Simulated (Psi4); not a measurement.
Here is a job for Psi4.
```
memory 2 GB

molecule {
0 1
  F    -0.00000000   -0.00000000   -0.09325170
  H     0.00000000    0.00000000    0.83926531
}

set basis 3-21g
set reference uhf

energy('scf')
print_variables()
```

Predict the dipole moment from HF/3-21G (Psi4).

2.17 D

What total energy does HF/3-21G give?

-99.4602 Eh
